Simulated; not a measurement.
**BiOI (P4/nmm, No. 129)**

Computed with PBE0 (PAW).

Run with plane-wave cutoff 460 eV, 6×6×4 k mesh (along the axes of the cell as run), Fermi–Dirac smearing 0.01 eV, scalar-relativistic PAW data made under PBE.

Cell (measured lattice):

Space group P4/nmm, origin choice 1 (No. 129); a = 3.9940 Å, b = 3.9940 Å, c = 9.1549 Å, α = 90.00°, β = 90.00°, γ = 90.00°

| atom | site | symmetry | x | y | z |
|---|---|---|---|---|---|
| Bi | 2c | 4mm | 0.5000 | 0.0000 | 0.1336 |
| O | 2a | -4m2 | 0.0000 | 0.0000 | 0.0000 |
| I | 2c | 4mm | 0.0000 | 0.5000 | 0.3341 |

band gap: 2.99 eV
smallest direct gap on the k points sampled: 3.26 eV
Γ–Γ gap: 3.63 eV

Note: cell and atoms aren't relaxed at this level (largest force component 0.25 eV/Å).

Spin–orbit coupling is not included; with these elements it can move the gap by several tenths of an eV or more.

Static lattice: no zero-point or thermal effects.

Cost on a shared machine: very roughly 11 core-minutes.

The program is an electronic-structure code.
